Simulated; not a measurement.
We consider cubic Cu3N, described by HSE06 (plane waves, PAW).

Run with plane-wave cutoff 500 eV, 8×8×8 k mesh, Fermi–Dirac smearing 0.05 eV, no spin polarisation, scalar-relativistic PAW data made under PBE.

Cell (relaxed at this level):

```
CELL_PARAMETERS angstrom
      3.81848     0.00000     0.00000
      0.00000     3.81848     0.00000
      0.00000     0.00000     3.81848
ATOMIC_POSITIONS crystal
  Cu 0.00000 0.00000 0.50000
  Cu 0.50000 0.00000 0.00000
  Cu 0.00000 0.50000 0.00000
  N  0.00000 0.00000 0.00000
```

**Question.** What does this level give for the band gap?

**Answer.** 
- band gap: 0.97 eV (on the SCF k mesh)

The computed numbers hold no vibrational or temperature effects.
